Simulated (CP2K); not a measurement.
**B3LYP/6-31G(d) (spherical functions) run of [CHO2]− (SMILES O=C[O-])**

Aim: the vertical singlet–triplet gap of [CHO2]− at B3LYP/6-31G* (spherical functions), from 2 runs. 

The calculation is run with CP2K 2026.2.

2 further runs of the same task are left out: 2 set aside as unsound or not needed.

### 1 The system as given

[CHO2]−: 4 atoms, total charge -1, spin state singlet. As SMILES, `O=C[O-]`. The shape is that of a PBE0-D4/def2-TZVPD optimisation.

Bond lengths: O1–C2 1.246 Å, C2–O3 1.246 Å, C2–H4 1.139 Å. Angles: O1–C2–O3 130.4°, O1–C2–H4 114.8°, O3–C2–H4 114.8°.

### 2 The energy at B3LYP/6-31G(d) (spherical functions)

File molecule.xyz:

```xyz
4

O     -1.183780     0.021190     0.418310
C     -0.008510    -0.020630     0.007780
O      0.790720    -0.973690    -0.058790
H      0.401570     0.973130    -0.367300
```

File run.inp:

```
&GLOBAL
  PROJECT run
  RUN_TYPE ENERGY
  PRINT_LEVEL MEDIUM
&END GLOBAL

&FORCE_EVAL
  METHOD QS
  &DFT
    BASIS_SET_FILE_NAME ./6_31gs.basis
    POTENTIAL_FILE_NAME POTENTIAL
    CHARGE -1
    &QS
      METHOD GAPW
      EPS_DEFAULT 1.0E-10
    &END QS
    &MGRID
      CUTOFF 280
      REL_CUTOFF 50
      NGRIDS 4
    &END MGRID
    ! no periodic images
    &POISSON
      PERIODIC NONE
      POISSON_SOLVER WAVELET
    &END POISSON
    ! self-consistent field
    &SCF
      SCF_GUESS ATOMIC
      EPS_SCF 1.0E-07
      MAX_SCF 100
      ADDED_MOS 10
      &DIAGONALIZATION
        ALGORITHM STANDARD
      &END DIAGONALIZATION
      &MIXING
        METHOD DIRECT_P_MIXING
        ALPHA 0.4
      &END MIXING
    &END SCF
    &XC
      &XC_FUNCTIONAL
        &HYB_GGA_XC_B3LYP
        &END HYB_GGA_XC_B3LYP
      &END XC_FUNCTIONAL
      ! exact exchange
      &HF
        FRACTION 0.2
        &SCREENING
          EPS_SCHWARZ 1.0E-10
        &END SCREENING
        &MEMORY
          MAX_MEMORY 1050
        &END MEMORY
      &END HF
    &END XC
    ! extra output
    &PRINT
      &MOMENTS
        PERIODIC F
        REFERENCE COM
        MAX_MOMENT 1
      &END MOMENTS
      &MO ON
        ENERGIES T
        OCCUPATION_NUMBERS T
        NDIGITS 6
        &EACH
          QS_SCF 0
        &END EACH
        ADD_LAST NUMERIC
      &END MO
      &LOWDIN ON
      &END LOWDIN
      &HIRSHFELD OFF
      &END HIRSHFELD
      &MO_MOLDEN ON
        NDIGITS 8
      &END MO_MOLDEN
    &END PRINT
  &END DFT
  &SUBSYS
    ! box in angstrom
    &CELL
      ABC 12 12 12
      PERIODIC NONE
    &END CELL
    &TOPOLOGY
      COORD_FILE_NAME molecule.xyz
      COORD_FILE_FORMAT XYZ
      &CENTER_COORDINATES
      &END CENTER_COORDINATES
    &END TOPOLOGY
    &KIND O
      BASIS_SET 6-31Gs
      POTENTIAL ALL
      LEBEDEV_GRID 194
      RADIAL_GRID 100
    &END KIND
    &KIND C
      BASIS_SET 6-31Gs
      POTENTIAL ALL
      LEBEDEV_GRID 194
      RADIAL_GRID 100
    &END KIND
    &KIND H
      BASIS_SET 6-31Gs
      POTENTIAL ALL
      LEBEDEV_GRID 194
      RADIAL_GRID 100
    &END KIND
  &END SUBSYS
&END FORCE_EVAL
```

Run with:

```sh
$ OMP_NUM_THREADS=1 cp2k.psmp -i run.inp > run.out 2>&1
```

The log of the run:

```text
CP2K| version string:                                       CP2K version 2026.2
 CP2K| Input file name                                                   run.inp

 GLOBAL| Basis set file name                                      ./6_31gs.basis
 GLOBAL| Potential file name                                           POTENTIAL
 GLOBAL| Coordinate file name                                       molecule.xyz
 GLOBAL| Method name                                                        CP2K
 GLOBAL| Project name                                                        run
 GLOBAL| Run type                                                         ENERGY
 GLOBAL| FFT library                                                       FFTW3
 GLOBAL| Diagonalization library                                       ScaLAPACK
 GLOBAL| Global print level                                               MEDIUM
 GLOBAL| Total number of message passing processes                             1
 GLOBAL| Number of threads for this process                                    1
 GLOBAL| CPU model name                                                  UNKNOWN

 CELL| Volume [angstrom^3]:                                          1728.000000
 CELL| Vector a [angstrom]:      12.000     0.000     0.000   |a| =    12.000000
 CELL| Vector b [angstrom]:       0.000    12.000     0.000   |b| =    12.000000
 CELL| Vector c [angstrom]:       0.000     0.000    12.000   |c| =    12.000000
 CELL| Angle (b,c), alpha [degree]:                                    90.000000
 CELL| Angle (a,c), beta  [degree]:                                    90.000000
 CELL| Angle (a,b), gamma [degree]:                                    90.000000
 CELL| Numerically orthorhombic:                                             YES
 CELL| Periodicity                                                          NONE

 GENERATE|  Preliminary Number of Bonds generated:                             0
 GENERATE|  Achieved consistency in connectivity generation.

 DFT| Spin restricted Kohn-Sham (RKS) calculation                            RKS
 DFT| Multiplicity                                                             1
 DFT| Number of spin states                                                    1
 DFT| Charge                                                                  -1
 DFT| Self-interaction correction (SIC)                                       NO
 DFT| Cutoffs: density                                              1.000000E-10
 DFT|          gradient                                             1.000000E-10
 DFT|          tau                                                  1.000000E-10
 DFT|          cutoff_smoothing_range                               0.000000E+00
 DFT| XC density smoothing                                                  NONE
 DFT| XC derivatives                                                          PW

 FUNCTIONAL| HYB_GGA_XC_B3LYP:
 FUNCTIONAL| {scale=1.000, spin-unpolarized}

 QS| Method:                                                                GAPW
 QS| Density plane wave grid type                        NON-SPHERICAL FULLSPACE
 QS| Number of grid levels:                                                    4
 QS| Density cutoff [a.u.]:                                                140.0
 QS| Multi grid cutoff [a.u.]: 1) grid level                               140.0
 QS|                           2) grid level                                46.7
 QS|                           3) grid level                                15.6
 QS|                           4) grid level                                 5.2
 QS| Grid level progression factor:                                          3.0
 QS| Relative density cutoff [a.u.]:                                        25.0
 QS| Interaction thresholds: eps_pgf_orb:                                1.0E-05
 QS|                         eps_filter_matrix:                          0.0E+00
 QS|                         eps_core_charge:                            1.0E-12
 QS|                         eps_rho_gspace:                             1.0E-10
 QS|                         eps_rho_rspace:                             1.0E-10
 QS|                         eps_gvg_rspace:                             1.0E-05
 QS|                         eps_ppl:                                    1.0E-02
 QS|                         eps_ppnl:                                   1.0E-07
 QS| GAPW|      One center basis from orbital basis primitives
 QS| GAPW|                   eps_fit:                                    1.0E-04
 QS| GAPW|                   eps_iso:                                    1.0E-12
 QS| GAPW|                   eps_svd:                                    1.0E-08
 QS| GAPW|                   eps_cpc:                                    1.0E-10
 QS| GAPW|   atom-r-grid: quadrature:                                     GC_LOG
 QS| GAPW|      atom-s-grid:  max l :                                          4
 QS| GAPW|      max_l_rho0 :                                                   2

 ATOMIC KIND INFORMATION

  1. Atomic kind: O                                     Number of atoms:       2

     Orbital Basis Set                                                    6-31Gs

       Number of orbital shell sets:                                           4
       Number of orbital shells:                                               6
       Number of primitive Cartesian functions:                               11
[... 177 lines left out ...]
 SCF WAVEFUNCTION OPTIMIZATION

  Step     Update method      Time    Convergence         Total energy    Change
  ------------------------------------------------------------------------------

     1 P_Mix/Diag. 0.40E+00    2.9     0.66173465      -194.0589452625 -1.94E+02
     2 P_Mix/Diag. 0.40E+00    1.7     0.37883035      -192.0803719348  1.98E+00
     3 P_Mix/Diag. 0.40E+00    1.7     0.22493023      -190.9063523605  1.17E+00
     4 P_Mix/Diag. 0.40E+00    1.6     0.13615308      -190.2086904218  6.98E-01
     5 P_Mix/Diag. 0.40E+00    1.6     0.08298847      -189.7926667643  4.16E-01
     6 DIIS/Diag.  0.22E-02    1.6     0.05211220      -189.5440023440  2.49E-01
     7 DIIS/Diag.  0.31E-03    1.6     0.00048400      -189.1723845616  3.72E-01
     8 DIIS/Diag.  0.65E-03    1.7     0.00114749      -189.1723839442  6.17E-07
     9 DIIS/Diag.  0.30E-04    1.7     0.00007868      -189.1723847783 -8.34E-07
    10 DIIS/Diag.  0.24E-04    1.7     0.00004852      -189.1723847794 -1.07E-09
    11 DIIS/Diag.  0.21E-05    1.7     0.00000139      -189.1723847799 -5.14E-10
    12 DIIS/Diag.  0.23E-05    1.6     0.00000087      -189.1723847799 -4.83E-13
    13 DIIS/Diag.  0.50E-06    1.7     0.00000023      -189.1723847799 -2.42E-12
    14 DIIS/Diag.  0.37E-06    1.6     0.00000016      -189.1723847799 -8.53E-14
    15 DIIS/Diag.  0.11E-06    1.7     0.00000004      -189.1723847799 -2.84E-14

  *** SCF run converged in    15 steps ***

  Electronic density on regular grids:        -18.2753840568        5.7246159432
  Core density on regular grids:               23.0000000000        0.0000000000
  Hard and soft densities (Lebedev):          -32.6254513950      -26.9008356493
  Total Rho_soft + Rho1_hard - Rho1_soft      -23.9999998025
  Total charge density (r-space):              -0.9999998025
  Total Rho_soft + Rho0_soft (g-space):        -1.0000006542

  Overlap energy of the core charge distribution:               0.00000177151267
  Self energy of the core charge distribution:               -176.34346103365766
  Core Hamiltonian energy:                                    -19.39983498703912
  Hartree energy:                                              53.98362855489911
  Exchange-correlation energy:                                 -7.88391720433972
  Hartree-Fock Exchange energy:                                -4.45387134056528

  GAPW| Exc from hard and soft atomic rho1:                   -10.94411472578221
  GAPW| local Eh = 1 center integrals:                        -24.13081581491637

  Total energy:                                              -189.17238477988860

 MO| EIGENVALUES AND OCCUPATION NUMBERS
 MO|
 MO|  Index      Eigenvalue [a.u.]        Eigenvalue [eV]             Occupation
 MO|      1             -18.837608            -512.597376               2.000000
 MO|      2             -18.837585            -512.596763               2.000000
 MO|      3             -10.021275            -272.692769               2.000000
[... 18 lines of this table left out ...]
 MO|     22               1.147780              31.232695               0.000000
 MO| Sum:                                                              24.000000
 MO| E(Fermi):            0.012284 a.u.          0.334251 eV
 MO| Band gap:            0.297416 a.u.          8.093100 eV

 !-----------------------------------------------------------------------------!
                     Mulliken Population Analysis

 #  Atom  Element  Kind  Atomic population                           Net charge
       1     O        1          8.586391                             -0.586391
       2     C        2          5.707783                              0.292217
       3     O        1          8.586380                             -0.586380
       4     H        3          1.119446                             -0.119446
 # Total charge                             24.000000                 -1.000000

 !-----------------------------------------------------------------------------!

 LOWDIN POPULATION ANALYSIS

 #  Atom  Element  Kind  Atomic population                           Net charge
       1     O        1          8.449396                             -0.449396
       2     C        2          6.052011                             -0.052011
       3     O        1          8.449383                             -0.449383
       4     H        3          1.049210                             -0.049210
 # Total charge                             24.000000                 -1.000000

 ELECTRIC/MAGNETIC MOMENTS
  Reference Point [Bohr]             11.45845907     10.72994340     11.52000084
  Charges
    Electronic=    -24.00000000    Core=    23.00000000    Total=    -1.00000000
  Dipoles are based on the traditional operator.
  Dipole moment [Debye]
    X=  0.2753911E+00 Y=  0.6672580E+00 Z= -0.2518183E+00  Total=      0.7645168

 ENERGY| Total FORCE_EVAL ( QS ) energy [hartree]           -189.172384779888603

 MEMORY| Estimated peak process memory [MiB]                                 813

 -------------------------------------------------------------------------------
 ----                             MULTIGRID INFO                            ----
 -------------------------------------------------------------------------------
 count for grid        1:           4242          cutoff [a.u.]          140.00
 count for grid        2:            543          cutoff [a.u.]           46.67
 count for grid        3:            126          cutoff [a.u.]           15.56
 count for grid        4:             12          cutoff [a.u.]            5.19
 total gridlevel count  :           4923

 -------------------------------------------------------------------------------
 -                                                                             -
 -                                T I M I N G                                  -
 -                                                                             -
 -------------------------------------------------------------------------------
 SUBROUTINE                       CALLS  ASD         SELF TIME        TOTAL TIME
                                MAXIMUM       AVERAGE  MAXIMUM  AVERAGE  MAXIMUM
 CP2K                                 1  1.0    0.027    0.027   26.989   26.989
 qs_energies                          1  2.0    0.000    0.000   26.458   26.458
 scf_env_do_scf                       1  3.0    0.000    0.000   26.236   26.236
 scf_env_do_scf_inner_loop           15  4.0    0.001    0.001   26.236   26.236
 qs_ks_update_qs_env                 15  5.0    0.000    0.000   24.029   24.029
 rebuild_ks_matrix                   15  6.0    0.000    0.000   24.029   24.029
 qs_ks_build_kohn_sham_matrix        15  7.0    0.002    0.002   24.029   24.029
 fft_wrap_pw1pw2                    305 10.1    0.005    0.005   12.899   12.899
 fft_wrap_pw1pw2_140                212 11.4    0.113    0.113   12.550   12.550
 qs_vxc_create                       15  8.0    0.000    0.000   11.066   11.066
 xc_vxc_pw_create                    15  9.0    0.140    0.140   11.066   11.066
 fft3d_s                            306 12.1    7.728    7.728    7.737    7.737
 xc_rho_set_and_dset_create          15 10.0    0.086    0.086    6.611    6.611
 pw_poisson_solve                    15  8.0    0.378    0.378    5.942    5.942
 xc_pw_derive                        90 11.0    0.001    0.001    5.727    5.727
 -------------------------------------------------------------------------------

 -------------------------------------------------------------------------------
```

Wall time 27 s (1 thread of Arm Neoverse V1, shared host); peak memory 0.85 GiB.

(Part 1 of 2 ends here.)
